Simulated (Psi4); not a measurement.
# C4H7ClO (2-chloroethyl vinyl ether) at B3LYP/6-31G(d) (spherical functions)

Aim: the energy change on altering one bond length of C4H7ClO (2-chloroethyl vinyl ether) at B3LYP/6-31G* (spherical functions), from 2 runs. Input form: a Python script.

The calculation is run with Psi4 1.11.

1 further run of the same task is left out (set aside as unsound or not needed).

## Step 1: Starting point

C4H7ClO has 13 atoms, charge 0, and is taken as a singlet. As SMILES, `C=COCCCl`. The shape is that of a PBE0-D4/def2-TZVP optimisation. This is one conformer, not always the lowest.

Bond lengths: C1–C2 1.328 Å, C2–O3 1.347 Å, O3–C4 1.410 Å, C4–C5 1.508 Å, C5–Cl6 1.776 Å, C1–H7 1.081 Å, C1–H8 1.081 Å, C2–H9 1.084 Å, C4–H10 1.096 Å, C4–H11 1.096 Å, C5–H12 1.089 Å, C5–H13 1.089 Å. Some angles: C1–C2–O3 127.8°, C2–O3–C4 116.6°, O3–C4–C5 106.6°, C4–C5–Cl6 109.5°, C1–C2–H9 122.1°, O3–C2–H9 110.1°, C2–C1–H7 118.6°, C2–C1–H8 123.7°, O3–C4–H10 110.5°, O3–C4–H11 110.5°.

## Step 2: Energy and forces at B3LYP/6-31G(d) (spherical functions)

Contents of run.py:

```python
import psi4

psi4.set_memory(2200000000)
psi4.set_num_threads(1)
psi4.core.set_output_file('c4h7clo.out', False)

m = psi4.geometry("""
0 1
C      4.07035669    -0.45037843     1.07158810
C      2.87072075     1.48660975     0.01729099
O      0.40339984     1.65320800    -0.58919771
C     -1.10437484    -0.47498266    -0.04678962
C     -3.75235358     0.16544552    -0.88552566
Cl    -5.78481072    -2.43236098    -0.26524196
H      6.07220026    -0.27862122     1.43855401
H      3.15623947    -2.20302382     1.58929747
H      3.83750464     3.22328695    -0.48186126
H     -1.06665591    -0.89230978     1.98179358
H     -0.40364550    -2.13824401    -1.06332999
H     -4.48101307     1.79384142     0.13972635
H     -3.81758692     0.54751035    -2.90628540
units bohr
symmetry c1
no_reorient
no_com
""")

options = {'reference': 'rks', 'puream': True, 'e_convergence': 1e-09, 'd_convergence': 1e-08, 'scf_type': 'pk', 'dft_radial_points': 99, 'dft_spherical_points': 590}
psi4.set_options(options)

E, wfn = psi4.gradient('b3lyp/6-31G*', return_wfn=True)
psi4.oeprop(wfn, 'LOWDIN_CHARGES', 'DIPOLE', 'MULLIKEN_CHARGES', title='B3LYP')
print('gradient / Eh bohr^-1')
print(E.np.round(6))
print(f'energy = {wfn.energy():.10f} Eh')
```

Run with:

```sh
$ python run.py
```

c4h7clo.out, shortened:

```text
[...]
  Running in c1 symmetry.
[...]
  Nuclear repulsion =  277.781626127264133
[...]
  Multiplicity = 1
[...]
  Nalpha       = 28
  Nbeta        = 28
[...]
    Number of basis functions: 102
[...]
   @RKS iter   1:  -691.73828328804962   -2.43018e-01   7.05157e-03 DIIS/ADIIS
[...]
   @RKS iter  12:  -692.01724901755995   -4.09273e-12   4.69916e-09 DIIS
[...]
  @RKS Final Energy:  -692.01724901755995
   => Energetics <=
    Nuclear Repulsion Energy =            277.7816261272641327
    One-Electron Energy =               -1500.0893320044813208
    Two-Electron Energy =                 579.7199224675754294
    DFT Exchange-Correlation Energy =     -49.4294656079182886
    Empirical Dispersion Energy =           0.0000000000000000
    VV10 Nonlocal Energy =                  0.0000000000000000
    Total Energy =                       -692.0172490175599478
[...]
  -Total Gradient:
     Atom            X                  Y                   Z
    ------   -----------------  -----------------  -----------------
       1       -0.004558166048     0.005147048798    -0.003109811604
       2       -0.005435358167    -0.005138660322     0.000896997440
       3        0.005830745782    -0.006634955708     0.003990834641
       4       -0.001297280352     0.004339521817    -0.002046145077
       5       -0.000283224104    -0.007485984852     0.002993323629
       6        0.009213012295     0.010287897918    -0.002202230276
       7       -0.002086869580     0.000728324776    -0.000747414080
       8       -0.000230413242     0.001630096942    -0.000710203984
       9       -0.000318598706    -0.001589852893     0.000593088677
      10       -0.000183850781     0.000618926574    -0.001461990640
      11       -0.000609537989     0.001402165580     0.000455780473
      12        0.000204838028    -0.002078747256    -0.000381308501
[...]
 Multipole Moments:
 ------------------------------------------------------------------------------------
     Multipole            Electronic (a.u.)      Nuclear  (a.u.)        Total (a.u.)
 ------------------------------------------------------------------------------------
 L = 1.  Multiply by 2.5417464519 to convert [e a0] to [Debye]
 Dipole X            :         79.6883855          -79.3114464            0.3769391
 Dipole Y            :         24.0064110          -23.7118677            0.2945433
 Dipole Z            :          7.5472213           -7.5854174           -0.0381961
 Magnitude           :                                                    0.4798935
[...]
  Mulliken Charges: (a.u.)
   Center  Symbol    Alpha    Beta     Spin     Total
       1     C     3.20148  3.20148  0.00000 -0.40295
       2     C     2.92280  2.92280  0.00000  0.15440
       3     O     4.21983  4.21983  0.00000 -0.43967
       4     C     3.00953  3.00953  0.00000 -0.01905
       5     C     3.19371  3.19371  0.00000 -0.38743
       6    CL     8.53499  8.53499  0.00000 -0.06999
       7     H     0.42776  0.42776  0.00000  0.14448
       8     H     0.42632  0.42632  0.00000  0.14736
       9     H     0.42774  0.42774  0.00000  0.14451
      10     H     0.42042  0.42042  0.00000  0.15915
      11     H     0.42043  0.42043  0.00000  0.15915
[...]
```

The script printed:

```text
gradient / Eh bohr^-1
[[-0.004558  0.005147 -0.00311 ]
 [-0.005435 -0.005139  0.000897]
 [ 0.005831 -0.006635  0.003991]
 [-0.001297  0.00434  -0.002046]
 [-0.000283 -0.007486  0.002993]
 [ 0.009213  0.010288 -0.002202]
 [-0.002087  0.000728 -0.000747]
 [-0.00023   0.00163  -0.00071 ]
 [-0.000319 -0.00159   0.000593]
 [-0.000184  0.000619 -0.001462]
 [-0.00061   0.001402  0.000456]
 [ 0.000205 -0.002079 -0.000381]
 [-0.000251 -0.00122   0.001725]]
energy = -692.0172490176 Eh
```

Run time: 41 s. Hardware: 1 thread of AMD EPYC 7R43 (Zen 3), shared host; peak memory 1 GiB.

## Step 3: The distorted shape: a single-point energy at B3LYP/6-31G(d) (spherical functions)

Contents of c4h7clo.py:

```python
import psi4

psi4.set_memory(2200000000)
psi4.set_num_threads(1)
psi4.core.set_output_file('run.log', False)

mol = psi4.geometry("""
C      4.08992858    -0.56500354     1.67784814
C      2.89029264     1.37198463     0.62355104
O      0.42297173     1.53858289     0.01706234
C     -1.08480295    -0.58960778     0.55947043
C     -3.73278168     0.05082040    -0.27926562
Cl    -5.76523882    -2.54698610     0.34101809
H      6.09177216    -0.39324634     2.04481406
H      3.17581136    -2.31764894     2.19555751
H      3.85707653     3.10866184     0.12439878
H     -1.04708402    -1.00693490     2.58805363
H     -0.38407361    -2.25286912    -0.45706995
H     -4.46144118     1.67921630     0.74598640
H     -3.81758692     0.54751035    -2.90628540
units bohr
symmetry c1
""")

psi4.set_options({
    'basis': '6-31G*',
    'puream': True,
    'e_convergence': 1e-09,
    'd_convergence': 1e-08,
    'scf_type': 'pk',
    'dft_radial_points': 99,
    'dft_spherical_points': 590,
})

energy_value, wavefunction = psi4.energy('b3lyp', return_wfn=True)
psi4.oeprop(wavefunction, 'LOWDIN_CHARGES', 'DIPOLE', 'MAYER_INDICES')
print(f'b3lyp energy: {energy_value:.10f} Eh')
```

Run with:

```sh
$ python c4h7clo.py
```

run.log, shortened:

```text
[...]
  Running in c1 symmetry.
[...]
  Nuclear repulsion =  276.375735719460920
[...]
  Multiplicity = 1
[...]
  Nalpha       = 28
  Nbeta        = 28
[...]
    Number of basis functions: 102
[...]
   @RKS iter   1:  -691.70173299355679   -3.18001e-01   6.98538e-03 DIIS/ADIIS
[...]
   @RKS iter  12:  -691.98059805375738   -3.63798e-12   8.15454e-09 DIIS
[...]
    Orbital Energies [Eh]
    ---------------------
    Doubly Occupied:
       1A   -101.525431     2A    -19.183896     3A    -10.270268
       4A    -10.250771     5A    -10.239058     6A    -10.165693
       7A     -9.458227     8A     -7.221424     9A     -7.211482
      10A     -7.211321    11A     -1.081866    12A     -0.871706
      13A     -0.776994    14A     -0.729495    15A     -0.632810
      16A     -0.580459    17A     -0.515925    18A     -0.503013
      19A     -0.482598    20A     -0.429128    21A     -0.419395
      22A     -0.402207    23A     -0.384354    24A     -0.349047
      25A     -0.346513    26A     -0.307645    27A     -0.297086
      28A     -0.235346
[...]
  @RKS Final Energy:  -691.98059805375738
   => Energetics <=
    Nuclear Repulsion Energy =            276.3757357194609199
    One-Electron Energy =               -1497.2614402745271036
    Two-Electron Energy =                 578.2584177963759657
    DFT Exchange-Correlation Energy =     -49.3533112950671082
    Empirical Dispersion Energy =           0.0000000000000000
    VV10 Nonlocal Energy =                  0.0000000000000000
    Total Energy =                       -691.9805980537573760
[...]
 Multipole Moments:
 ------------------------------------------------------------------------------------
     Multipole            Electronic (a.u.)      Nuclear  (a.u.)        Total (a.u.)
 ------------------------------------------------------------------------------------
 L = 1.  Multiply by 2.5417464519 to convert [e a0] to [Debye]
 Dipole X            :         -8.7806181            9.1549214            0.3743033
 Dipole Y            :         -2.4249877            2.6681060            0.2431183
 Dipole Z            :         -0.5885810            0.6443464            0.0557654
 Magnitude           :                                                    0.4497991
[...]
```

Standard output:

```text
b3lyp energy: -691.9805980538 Eh
```

Wall time 31 s (1 thread of AMD EPYC 7R43 (Zen 3), shared host); peak memory 1 GiB.

## Step 4: What came out

Level: B3LYP/6-31G* (spherical functions).

```
                                                          quantity          value
                                         first shape: total energy  -692.01725 Eh
                                        first shape: dipole moment         1.22 D
                                          first shape: HOMO energy       -6.40 eV
                                          first shape: LUMO energy        0.79 eV
                                        first shape: HOMO–LUMO gap        7.19 eV
                             first shape: largest force on an atom     0.719 eV/Å
                                     distorted shape: total energy  -691.98060 Eh
                                    distorted shape: dipole moment         1.14 D
                                      distorted shape: HOMO energy       -6.40 eV
                                      distorted shape: LUMO energy        0.50 eV
                                    distorted shape: HOMO–LUMO gap        6.91 eV
energy change with the C5–H13 bond stretched from 1.089 to 1.415 Å       0.997 eV
```

**Reading.** With the C5–H13 bond stretched from 1.089 to 1.415 Å the energy rises by 1.00 eV (96.2 kJ/mol). The first shape isn't relaxed at this level, so the change isn't measured from a minimum. The largest force (first shape) is 0.72 eV/Å: the shape isn't a stationary point for this species at this level. Mulliken charges (first shape) run from -0.44 on O3 to +0.21 on H12.
